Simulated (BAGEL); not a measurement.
# doublet [C3H6S2]+: levels of theory compared

Wanted: a comparison of 5 runs (UHF/STO-3G, UHF/3-21G, ROHF/6-31G*, UHF/6-31G*, ROHF/def2-SVP) of doublet [C3H6S2]+. 

The results are computed with BAGEL 1.2.2.

## Step 1: The structure to begin with

[C3H6S2]+: 11 atoms, total charge +1, spin state doublet. SMILES of the parent species: `C1CSSC1`. The coordinates come from a PBE0-D4/def2-TZVP relaxation. This is one conformer, not always the lowest. That shape belongs to the parent species and isn't relaxed for this state.

Bond lengths: C1–C2 1.538 Å, C2–S3 1.809 Å, S3–S4 2.051 Å, C1–C5 1.537 Å, S4–C5 1.809 Å, C1–H6 1.092 Å, C1–H7 1.092 Å, C2–H8 1.091 Å, C2–H9 1.092 Å, C5–H10 1.092 Å, C5–H11 1.091 Å. Some angles: C1–C2–S3 108.9°, C2–C1–C5 111.8°, C2–S3–S4 91.1°, S3–S4–C5 91.1°, C1–C5–S4 108.9°, C1–C2–H8 110.9°, C1–C2–H9 112.3°, S3–C2–H8 108.4°, S3–C2–H9 107.5°, C2–C1–H6 110.1°.

## Step 2: The energy at UHF/STO-3G (density fitting with cc-pvqz-jkfit) (run 1)

Contents of input.json:

```json
{ "bagel": [

{
  "title": "molecule",
  "basis": "sto-3g",
  "df_basis": "cc-pvqz-jkfit",
  "angstrom": true,
  "geometry": [
    { "atom": "C", "xyz": [   -0.396550,    0.604500,    0.214440 ] },
    { "atom": "C", "xyz": [   -0.012890,   -0.551730,    1.152530 ] },
    { "atom": "S", "xyz": [    1.365860,   -1.467590,    0.422440 ] },
    { "atom": "S", "xyz": [    0.497060,   -1.377810,   -1.432750 ] },
    { "atom": "C", "xyz": [    0.126470,    0.379240,   -1.213670 ] },
    { "atom": "H", "xyz": [    0.010150,    1.545120,    0.591820 ] },
    { "atom": "H", "xyz": [   -1.484250,    0.701350,    0.205070 ] },
    { "atom": "H", "xyz": [   -0.849150,   -1.238940,    1.286410 ] },
    { "atom": "H", "xyz": [    0.310830,   -0.198400,    2.133780 ] },
    { "atom": "H", "xyz": [   -0.608550,    0.656870,   -1.972070 ] },
    { "atom": "H", "xyz": [    1.041010,    0.947370,   -1.387980 ] }
  ]
},
{
  "title": "uhf",
  "charge": 1,
  "nopen": 1
},
{
  "title": "print",
  "file": "orbitals.molden",
  "orbitals": true
}

]}
```

Started as:

```
BAGEL_NUM_THREADS=1 BAGEL input.json > input.out
```

Log:

```text
* using 1 threads per process

  ===============================================================
  ===============================================================

  *** Geometry ***

  { "atom" : "C", "xyz" : [     -0.749371,      1.142339,      0.405233 ] },
  { "atom" : "C", "xyz" : [     -0.024359,     -1.042619,      2.177966 ] },
  { "atom" : "S", "xyz" : [      2.581101,     -2.773343,      0.798296 ] },
  { "atom" : "S", "xyz" : [      0.939307,     -2.603684,     -2.707505 ] },
  { "atom" : "C", "xyz" : [      0.238994,      0.716660,     -2.293504 ] },
  { "atom" : "H", "xyz" : [      0.019181,      2.919854,      1.118378 ] },
  { "atom" : "H", "xyz" : [     -2.804826,      1.325359,      0.387526 ] },
  { "atom" : "H", "xyz" : [     -1.604661,     -2.341257,      2.430963 ] },
  { "atom" : "H", "xyz" : [      0.587384,     -0.374922,      4.032260 ] },
  { "atom" : "H", "xyz" : [     -1.149993,      1.241304,     -3.726672 ] },
  { "atom" : "H", "xyz" : [      1.967224,      1.790270,     -2.622902 ] },

  Number of auxiliary basis functions:      920

  Since a DF basis is specified, we compute 2- and 3-index integrals:
    o Being stored without compression. Storage requirement is 0.011 GB

  Number of basis functions:       39
  Number of electrons      :       56

    * METHOD: MOLECULE                             0.94

  *** Open-shell HF ***

  === Nuclear Repulsion ===
   298.7616835526

      * DIIS with orbital gradients will be used.

  === UHF iteration (sto-3g) ===
      0       -901.83789147          0.01859114           0.19
      1       -901.88886848          0.00499257           0.18
      2       -901.89259635          0.00150697           0.17
      3       -901.89308104          0.00050031           0.17
      4       -901.89333660          0.00032013           0.17
      5       -901.89363299          0.00025096           0.17
      6       -901.89399199          0.00010064           0.17
      7       -901.89403726          0.00002919           0.17
      8       -901.89404411          0.00001021           0.17
      9       -901.89404613          0.00000641           0.17
     10       -901.89404737          0.00000493           0.16
     11       -901.89404780          0.00000417           0.17
     12       -901.89404790          0.00000437           0.17
     13       -901.89404789          0.00000421           0.17
     14       -901.89404785          0.00000211           0.17
     15       -901.89404784          0.00000105           0.17
     16       -901.89404785          0.00000057           0.17
     17       -901.89404785          0.00000023           0.17
     18       -901.89404785          0.00000011           0.17
     19       -901.89404785          0.00000007           0.17
     20       -901.89404785          0.00000005           0.16
     21       -901.89404785          0.00000002           0.17
     22       -901.89404785          0.00000001           0.17
     23       -901.89404785          0.00000001           0.17
    * SCF iteration converged.

    * S^2 (UHF) is 0.7698

    * Permanent dipole moment:
           (    0.087149,    -0.133312,    -0.047137) a.u.

    * METHOD: UHF                                  4.23

    * METHOD: PRINT                                0.00

  ===============================================================
```

Wall time 5.4 s (1 thread of Arm Neoverse V1, shared host); peak memory 0.11 GiB.

## Step 3: A single-point energy at UHF/3-21G (density fitting with cc-pvqz-jkfit) (run 2)

Contents of input.json:

```json
{ "bagel": [

{
  "title": "molecule",
  "basis": "3-21g",
  "df_basis": "cc-pvqz-jkfit",
  "angstrom": true,
  "geometry": [
    { "atom": "C", "xyz": [      -0.396550,       0.604500,       0.214440 ] },
    { "atom": "C", "xyz": [      -0.012890,      -0.551730,       1.152530 ] },
    { "atom": "S", "xyz": [       1.365860,      -1.467590,       0.422440 ] },
    { "atom": "S", "xyz": [       0.497060,      -1.377810,      -1.432750 ] },
    { "atom": "C", "xyz": [       0.126470,       0.379240,      -1.213670 ] },
    { "atom": "H", "xyz": [       0.010150,       1.545120,       0.591820 ] },
    { "atom": "H", "xyz": [      -1.484250,       0.701350,       0.205070 ] },
    { "atom": "H", "xyz": [      -0.849150,      -1.238940,       1.286410 ] },
    { "atom": "H", "xyz": [       0.310830,      -0.198400,       2.133780 ] },
    { "atom": "H", "xyz": [      -0.608550,       0.656870,      -1.972070 ] },
    { "atom": "H", "xyz": [       1.041010,       0.947370,      -1.387980 ] }
  ]
},

{ "title": "uhf", "charge": 1, "nopen": 1 },

{ "title": "print", "file": "orbitals.molden", "orbitals": true }

]}
```

Started as:

```
BAGEL_NUM_THREADS=1 BAGEL input.json > input.out
```

Log:

```text
* using 1 threads per process

  ===============================================================
  ===============================================================

  *** Geometry ***

  { "atom" : "C", "xyz" : [     -0.749371,      1.142339,      0.405233 ] },
  { "atom" : "C", "xyz" : [     -0.024359,     -1.042619,      2.177966 ] },
  { "atom" : "S", "xyz" : [      2.581101,     -2.773343,      0.798296 ] },
  { "atom" : "S", "xyz" : [      0.939307,     -2.603684,     -2.707505 ] },
  { "atom" : "C", "xyz" : [      0.238994,      0.716660,     -2.293504 ] },
  { "atom" : "H", "xyz" : [      0.019181,      2.919854,      1.118378 ] },
  { "atom" : "H", "xyz" : [     -2.804826,      1.325359,      0.387526 ] },
  { "atom" : "H", "xyz" : [     -1.604661,     -2.341257,      2.430963 ] },
  { "atom" : "H", "xyz" : [      0.587384,     -0.374922,      4.032260 ] },
  { "atom" : "H", "xyz" : [     -1.149993,      1.241304,     -3.726672 ] },
  { "atom" : "H", "xyz" : [      1.967224,      1.790270,     -2.622902 ] },

  Number of auxiliary basis functions:      920

  Since a DF basis is specified, we compute 2- and 3-index integrals:
    o Being stored without compression. Storage requirement is 0.031 GB

  Number of basis functions:       65
  Number of electrons      :       56

    * METHOD: MOLECULE                             0.95

  *** Open-shell HF ***

  === Nuclear Repulsion ===
   298.7616835526

      * DIIS with orbital gradients will be used.

  === UHF iteration (3-21g) ===
      0       -907.16363367          0.02226089           0.30
      1       -907.23858400          0.00560193           0.31
      2       -907.24465507          0.00228406           0.30
      3       -907.24558741          0.00074659           0.30
      4       -907.24588681          0.00028723           0.30
      5       -907.24600709          0.00021461           0.31
      6       -907.24614186          0.00015571           0.31
      7       -907.24624443          0.00008559           0.31
      8       -907.24627636          0.00002538           0.30
      9       -907.24627811          0.00000722           0.32
     10       -907.24627875          0.00000334           0.32
     11       -907.24627896          0.00000232           0.32
     12       -907.24627908          0.00000180           0.32
     13       -907.24627912          0.00000140           0.33
     14       -907.24627914          0.00000138           0.32
     15       -907.24627914          0.00000138           0.32
     16       -907.24627914          0.00000140           0.32
     17       -907.24627913          0.00000124           0.33
     18       -907.24627912          0.00000098           0.33
     19       -907.24627912          0.00000078           0.33
     20       -907.24627912          0.00000044           0.33
     21       -907.24627912          0.00000023           0.32
     22       -907.24627912          0.00000008           0.31
     23       -907.24627912          0.00000004           0.32
     24       -907.24627912          0.00000002           0.32
     25       -907.24627912          0.00000002           0.30
     26       -907.24627912          0.00000001           0.30
     27       -907.24627912          0.00000001           0.30
    * SCF iteration converged.

    * S^2 (UHF) is 0.7704

    * Permanent dipole moment:
           (    0.472218,    -0.721540,    -0.255787) a.u.

    * METHOD: UHF                                  9.07

    * METHOD: PRINT                                0.01

  ===============================================================
```

Wall time 10 s (1 thread of Arm Neoverse V1, shared host); peak memory 0.17 GiB.

## Step 4: The energy at ROHF/6-31G(d) (density fitting with cc-pvqz-jkfit, spherical functions) (run 3)

Contents of input.json:

```json
{ "bagel": [

{
  "title": "molecule",
  "basis": "6-31gs.json",
  "df_basis": "cc-pvqz-jkfit",
  "angstrom": true,
  "geometry": [
    { "atom": "C", "xyz": [   -0.396550,    0.604500,    0.214440 ] },
    { "atom": "C", "xyz": [   -0.012890,   -0.551730,    1.152530 ] },
    { "atom": "S", "xyz": [    1.365860,   -1.467590,    0.422440 ] },
    { "atom": "S", "xyz": [    0.497060,   -1.377810,   -1.432750 ] },
    { "atom": "C", "xyz": [    0.126470,    0.379240,   -1.213670 ] },
    { "atom": "H", "xyz": [    0.010150,    1.545120,    0.591820 ] },
    { "atom": "H", "xyz": [   -1.484250,    0.701350,    0.205070 ] },
    { "atom": "H", "xyz": [   -0.849150,   -1.238940,    1.286410 ] },
    { "atom": "H", "xyz": [    0.310830,   -0.198400,    2.133780 ] },
    { "atom": "H", "xyz": [   -0.608550,    0.656870,   -1.972070 ] },
    { "atom": "H", "xyz": [    1.041010,    0.947370,   -1.387980 ] }
  ]
},
{
  "title": "rohf",
  "charge": 1,
  "nopen": 1
},
{
  "title": "print",
  "file": "orbitals.molden",
  "orbitals": true
}

]}
```

The basis set 6-31G* is read from a file made from the Basis Set Exchange's data (not shown).

Started as:

```
BAGEL_NUM_THREADS=1 BAGEL input.json > input.out
```

Log:

```text
* using 1 threads per process

  ===============================================================
  ===============================================================

  *** Geometry ***

  { "atom" : "C", "xyz" : [     -0.749371,      1.142339,      0.405233 ] },
  { "atom" : "C", "xyz" : [     -0.024359,     -1.042619,      2.177966 ] },
  { "atom" : "S", "xyz" : [      2.581101,     -2.773343,      0.798296 ] },
  { "atom" : "S", "xyz" : [      0.939307,     -2.603684,     -2.707505 ] },
  { "atom" : "C", "xyz" : [      0.238994,      0.716660,     -2.293504 ] },
  { "atom" : "H", "xyz" : [      0.019181,      2.919854,      1.118378 ] },
  { "atom" : "H", "xyz" : [     -2.804826,      1.325359,      0.387526 ] },
  { "atom" : "H", "xyz" : [     -1.604661,     -2.341257,      2.430963 ] },
  { "atom" : "H", "xyz" : [      0.587384,     -0.374922,      4.032260 ] },
  { "atom" : "H", "xyz" : [     -1.149993,      1.241304,     -3.726672 ] },
  { "atom" : "H", "xyz" : [      1.967224,      1.790270,     -2.622902 ] },

  Number of auxiliary basis functions:      920

  Since a DF basis is specified, we compute 2- and 3-index integrals:
    o Being stored without compression. Storage requirement is 0.060 GB

  Number of basis functions:       90
  Number of electrons      :       56

    * METHOD: MOLECULE                             1.15

  *** Open-shell HF ***

  === Nuclear Repulsion ===
   298.7616835526

      * DIIS with orbital gradients will be used.

  === ROHF iteration (6-31gs.json) ===
      0       -911.69853452          0.02341629           0.47
      1       -911.80166870          0.00840756           0.46
      2       -911.81517811          0.00384691           0.45
      3       -911.81797099          0.00087285           0.43
      4       -911.81824726          0.00026732           0.45
      5       -911.81827432          0.00006142           0.43
      6       -911.81827952          0.00002505           0.43
      7       -911.81828075          0.00001613           0.46
      8       -911.81828157          0.00000887           0.43
      9       -911.81828172          0.00000306           0.43
     10       -911.81828156          0.00000122           0.45
     11       -911.81828152          0.00000088           0.43
     12       -911.81828153          0.00000087           0.44
     13       -911.81828154          0.00000089           0.45
     14       -911.81828154          0.00000079           0.44
     15       -911.81828153          0.00000075           0.47
     16       -911.81828152          0.00000059           0.46
     17       -911.81828152          0.00000038           0.46
     18       -911.81828153          0.00000024           0.48
     19       -911.81828153          0.00000011           0.45
     20       -911.81828153          0.00000007           0.47
     21       -911.81828152          0.00000004           0.47
     22       -911.81828152          0.00000003           0.46
     23       -911.81828152          0.00000002           0.48
     24       -911.81828152          0.00000002           0.46
     25       -911.81828152          0.00000001           0.44
     26       -911.81828152          0.00000001           0.46
    * SCF iteration converged.

    * S^2 (ROHF) is 0.7500

    * Permanent dipole moment:
           (    0.331152,    -0.506045,    -0.179341) a.u.

    * METHOD: ROHF                                12.61

    * METHOD: PRINT                                0.02

  ===============================================================
```

Wall time 14 s (1 thread of Arm Neoverse V1, shared host); peak memory 0.23 GiB.

Run 4 isn't shown in full; the table further down has it.

## Step 5: The energy at ROHF/def2-SVP (density fitting with cc-pvqz-jkfit) (run 5)

input.json, as its differences from that of step 4:

```diff
@@ -4,3 +4,3 @@
   "title": "molecule",
-  "basis": "6-31gs.json",
+  "basis": "svp",
   "df_basis": "cc-pvqz-jkfit",
```

Started as:

```
BAGEL_NUM_THREADS=1 BAGEL input.json > input.out
```

Log:

```text
* using 1 threads per process

  ===============================================================
  ===============================================================

  *** Geometry ***

  { "atom" : "C", "xyz" : [     -0.749371,      1.142339,      0.405233 ] },
  { "atom" : "C", "xyz" : [     -0.024359,     -1.042619,      2.177966 ] },
  { "atom" : "S", "xyz" : [      2.581101,     -2.773343,      0.798296 ] },
  { "atom" : "S", "xyz" : [      0.939307,     -2.603684,     -2.707505 ] },
  { "atom" : "C", "xyz" : [      0.238994,      0.716660,     -2.293504 ] },
  { "atom" : "H", "xyz" : [      0.019181,      2.919854,      1.118378 ] },
  { "atom" : "H", "xyz" : [     -2.804826,      1.325359,      0.387526 ] },
  { "atom" : "H", "xyz" : [     -1.604661,     -2.341257,      2.430963 ] },
  { "atom" : "H", "xyz" : [      0.587384,     -0.374922,      4.032260 ] },
  { "atom" : "H", "xyz" : [     -1.149993,      1.241304,     -3.726672 ] },
  { "atom" : "H", "xyz" : [      1.967224,      1.790270,     -2.622902 ] },

  Number of auxiliary basis functions:      920

  Since a DF basis is specified, we compute 2- and 3-index integrals:
    o Being stored without compression. Storage requirement is 0.086 GB

  Number of basis functions:      108
  Number of electrons      :       56

    * METHOD: MOLECULE                             1.14

  *** Open-shell HF ***

  === Nuclear Repulsion ===
   298.7616835526

      * DIIS with orbital gradients will be used.

  === ROHF iteration (svp) ===
      0       -911.36671293          0.02303424           0.59
      1       -911.49014779          0.01050351           0.57
      2       -911.51087452          0.00542601           0.58
      3       -911.51721449          0.00095062           0.57
      4       -911.51757811          0.00027758           0.58
      5       -911.51761534          0.00006282           0.56
      6       -911.51762274          0.00002454           0.54
      7       -911.51762394          0.00001492           0.55
      8       -911.51762463          0.00000868           0.54
      9       -911.51762487          0.00000338           0.57
     10       -911.51762476          0.00000142           0.53
     11       -911.51762473          0.00000075           0.54
     12       -911.51762473          0.00000062           0.54
     13       -911.51762474          0.00000061           0.53
     14       -911.51762474          0.00000064           0.57
     15       -911.51762473          0.00000056           0.56
     16       -911.51762473          0.00000045           0.59
     17       -911.51762473          0.00000032           0.58
     18       -911.51762473          0.00000021           0.58
     19       -911.51762473          0.00000012           0.60
     20       -911.51762473          0.00000009           0.60
     21       -911.51762473          0.00000003           0.58
     22       -911.51762473          0.00000002           0.59
     23       -911.51762473          0.00000001           0.58
     24       -911.51762473          0.00000001           0.54
    * SCF iteration converged.

    * S^2 (ROHF) is 0.7500

    * Permanent dipole moment:
           (    0.358429,    -0.547687,    -0.194096) a.u.

    * METHOD: ROHF                                14.65

    * METHOD: PRINT                                0.03

  ===============================================================
```

Wall time 16 s (1 thread of Arm Neoverse V1, shared host); peak memory 0.28 GiB.

## Step 6: The series

| run | level | energy (Eh) | ⟨S²⟩ | wall time |
| --- | --- | --- | --- | --- |
| 1 | UHF/STO-3G (density fitting with cc-pvqz-jkfit) | -901.894048 | 0.770 | 5.4 s |
| 2 | UHF/3-21G (density fitting with cc-pvqz-jkfit) | -907.246279 | 0.770 | 10 s |
| 3 | ROHF/6-31G* (density fitting with cc-pvqz-jkfit, spherical functions) | -911.818282 | 0.750 | 14 s |
| 4 | UHF/6-31G* (density fitting with cc-pvqz-jkfit, spherical functions) | -911.824413 | 0.776 | 17 s |
| 5 | ROHF/def2-SVP (density fitting with cc-pvqz-jkfit) | -911.517625 | 0.750 | 16 s |

## Step 7: Summary of results

| quantity | value |
| --- | --- |
| run 5: total energy | -911.51762 Eh |
| run 5: ⟨S²⟩ | 0.750 |

In run 1 the basis is minimal, so the values are rough. All runs together took 63 s, the longest 17 s.
